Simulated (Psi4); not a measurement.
# CH3Al (SMILES C[Al]) at TPSSh/cc-pVTZ

What is the vertical ionisation energy of CH3Al at TPSSh/cc-pVTZ? 

Program for the calculation: Psi4 1.11.

2 further runs of the same task are left out: 1 that didn't finish, 1 set aside as unsound or not needed.

**1. The structure to begin with**

CH3Al: 5 atoms, total charge 0, spin state singlet. SMILES: `C[Al]`. Geometry: relaxed at PBE0-D4/def2-TZVP.

Bond lengths: C1–Al2 1.988 Å, C1–H3 1.098 Å, C1–H4 1.098 Å, C1–H5 1.098 Å. Angles: Al2–C1–H3 111.8°, Al2–C1–H4 111.8°, Al2–C1–H5 111.8°, H3–C1–H4 107.1°, H3–C1–H5 107.1°, H4–C1–H5 107.1°.

**2. The energy at TPSSh/cc-pVTZ**

The input, run_ase.py:

```python
import numpy as np
from ase.calculators.psi4 import Psi4
from ase import Atoms

atoms = Atoms(['C', 'Al', 'H', 'H', 'H'], positions=[
    [-0.131220, -0.057510, 0.054000],
    [1.572690, 0.689240, -0.647230],
    [-0.230740, -1.127460, -0.171770],
    [-0.205100, 0.049890, 1.144270],
    [-1.005630, 0.445840, -0.379270],
])
calc = Psi4(atoms=atoms, method='tpssh', basis='cc-pVTZ', memory='2200MB', num_threads=1, charge=0, multiplicity=1, label='ch3al')
calc.psi4.set_options({'puream': True, 'e_convergence': 1e-09, 'd_convergence': 1e-08, 'scf_type': 'pk', 'dft_radial_points': 99, 'dft_spherical_points': 590})
atoms.calc = calc

print(f'energy: {atoms.get_potential_energy():.6f} eV')
```

Run with:

```bash
$ python run_ase.py
```

ch3al.dat:

```text
[...]
  Running in c1 symmetry.
[...]
  Nuclear repulsion =   38.261471693784713
[...]
  Multiplicity = 1
[...]
  Nalpha       = 11
  Nbeta        = 11
[...]
    Number of basis functions: 106
[...]
   @RKS iter   1:  -281.97721467686949   -2.11714e-01   8.12089e-03 DIIS/ADIIS
[...]
   @RKS iter  10:  -282.34421979774049   -9.43601e-12   1.91746e-09 DIIS
[...]
    Orbital Energies [Eh]
    ---------------------
    Doubly Occupied:
       1A    -55.923019     2A    -10.074830     3A     -4.075779
       4A     -2.621563     5A     -2.621563     6A     -2.612445
       7A     -0.654230     8A     -0.372326     9A     -0.372325
      10A     -0.329199    11A     -0.187773
[...]
  @RKS Final Energy:  -282.34421979774049
   => Energetics <=
    Nuclear Repulsion Energy =             38.2614716937847135
    One-Electron Energy =                -465.9961899627736557
    Two-Electron Energy =                 168.1255056407314612
    DFT Exchange-Correlation Energy =     -22.7350071694829907
    Empirical Dispersion Energy =           0.0000000000000000
    VV10 Nonlocal Energy =                  0.0000000000000000
    Total Energy =                       -282.3442197977404930
[...]
 Multipole Moments:
 ------------------------------------------------------------------------------------
     Multipole            Electronic (a.u.)      Nuclear  (a.u.)        Total (a.u.)
 ------------------------------------------------------------------------------------
 L = 1.  Multiply by 2.5417464519 to convert [e a0] to [Debye]
 Dipole X            :          4.2911053           -4.5782441           -0.2871388
 Dipole Y            :          1.8805935           -2.0064375           -0.1258440
 Dipole Z            :         -1.7659807            1.8841495            0.1181688
 Magnitude           :                                                    0.3350362
[...]
```

On the terminal:

```text
energy: -7682.977557 eV
```

It took 51 s on 1 thread of Intel Xeon Platinum 8259CL at 2.50GHz (Skylake/Cascade Lake), shared host; peak memory 1.2 GiB.

**3. The doublet cation: energy and gradient at UTPSSh/cc-pVTZ**

The input, calc.py:

```python
import psi4

psi4.set_memory('2200 MB')
psi4.set_num_threads(1)
psi4.set_output_file('ch3al.out', False)

m = psi4.geometry("""
1 2
C
Al 1 1.988132
H 1 1.09803 2 111.78686
H 1 1.098035 3 107.05989 2 -122.7344
H 1 1.098033 3 107.06034 4 -114.53073
units angstrom
symmetry c1
""")

psi4.set_options({
    'reference': 'uks',
    'puream': True,
    'e_convergence': 1e-09,
    'd_convergence': 1e-08,
    'scf_type': 'pk',
    'dft_radial_points': 99,
    'dft_spherical_points': 590,
    'maxiter': 100,
})

result, w = psi4.gradient("tpssh/cc-pVTZ", molecule=m, return_wfn=True)
psi4.oeprop(w, "LOWDIN_CHARGES", "WIBERG_LOWDIN_INDICES", "DIPOLE")
print('gradient / Eh bohr^-1')
print(result.np.round(6))
print(f'energy = {w.energy():.10f} Eh')
```

Run with:

```bash
$ python calc.py
```

ch3al.out:

```text
[...]
  Running in c1 symmetry.
[...]
  Nuclear repulsion =   38.261471409279508
[...]
  Multiplicity = 2
[...]
  Nalpha       = 11
  Nbeta        = 10
[...]
    Number of basis functions: 106
[...]
   @UKS iter   1:  -281.70782605556616    5.76748e-02   7.64692e-03 ADIIS/DIIS
[...]
   @UKS iter  12:  -282.06363505182208   -1.90425e-11   7.69839e-09 DIIS
[...]
   @S^2 Observed:                7.568463390E-01
[...]
    Orbital Energies [Eh]
    ---------------------
    Alpha Occupied:
       1A    -56.231602     2A    -10.330619     3A     -4.380058
       4A     -2.924850     5A     -2.924850     6A     -2.919399
       7A     -0.892429     8A     -0.597382     9A     -0.597381
      10A     -0.593089    11A     -0.466467
    Alpha Virtual:
      12A     -0.299444    13A     -0.299444    14A     -0.181058
      15A     -0.093898    16A     -0.088044    17A     -0.088043
      18A     -0.047376    19A     -0.047375    20A     -0.046958
      21A     -0.032967    22A     -0.032967    23A      0.015128
      24A      0.015558    25A      0.015558    26A      0.134378
[...]
  @UKS Final Energy:  -282.06363505182208
   => Energetics <=
    Nuclear Repulsion Energy =             38.2614714092795083
    One-Electron Energy =                -460.1067689596359287
    Two-Electron Energy =                 162.2956123395161114
    DFT Exchange-Correlation Energy =     -22.5139498409817804
    Empirical Dispersion Energy =           0.0000000000000000
    VV10 Nonlocal Energy =                  0.0000000000000000
    Total Energy =                       -282.0636350518220752
[...]
  -Total Gradient:
     Atom            X                  Y                   Z
    ------   -----------------  -----------------  -----------------
       1       -0.000001254131     0.000002283829     0.017624607797
       2       -0.000000008874    -0.000000183050     0.006712797925
       3        0.000000434795    -0.001639428493    -0.008112532049
       4       -0.001417093475     0.000818612730    -0.008113328925
       5        0.001418026961     0.000818761965    -0.008112692487
[...]
 Multipole Moments:
 ------------------------------------------------------------------------------------
     Multipole            Electronic (a.u.)      Nuclear  (a.u.)        Total (a.u.)
 ------------------------------------------------------------------------------------
 L = 1.  Multiply by 2.5417464519 to convert [e a0] to [Debye]
 Dipole X            :         -0.0000062            0.0000075            0.0000013
 Dipole Y            :          0.0000095           -0.0000115           -0.0000020
 Dipole Z            :          5.9420276           -5.3419220            0.6001056
 Magnitude           :                                                    0.6001056
[...]
```

The script printed:

```text
gradient / Eh bohr^-1
[[-1.0000e-06  2.0000e-06  1.7625e-02]
 [-0.0000e+00 -0.0000e+00  6.7130e-03]
 [ 0.0000e+00 -1.6390e-03 -8.1130e-03]
 [-1.4170e-03  8.1900e-04 -8.1130e-03]
 [ 1.4180e-03  8.1900e-04 -8.1130e-03]]
energy = -282.0636350518 Eh
```

It took 1.9 min on 1 thread of Intel Xeon Platinum 8259CL at 2.50GHz (Skylake/Cascade Lake), shared host; peak memory 1.2 GiB.

**4. What came out**

Level: TPSSh/cc-pVTZ.

| quantity | value |
| --- | --- |
| singlet CH3Al: total energy | -282.34422 Eh |
| singlet CH3Al: dipole moment | 0.85 D |
| singlet CH3Al: HOMO energy | -5.11 eV |
| singlet CH3Al: LUMO energy | -1.73 eV |
| singlet CH3Al: HOMO–LUMO gap | 3.38 eV |
| doublet cation: total energy | -282.06364 Eh |
| doublet cation: HOMO energy (highest over α and β) | -12.69 eV |
| doublet cation: LUMO energy (lowest over α and β) | -10.21 eV |
| doublet cation: ⟨S²⟩ | 0.757 |
| doublet cation: largest force on an atom | 0.906 eV/Å |
| vertical ionisation energy (to the doublet cation) | 7.635 eV |

**Reading.** Removing an electron at fixed nuclei costs 7.64 eV (176 kcal/mol). −ε(HOMO) before ionisation, 5.11 eV, is 2.53 eV below this ionisation energy.
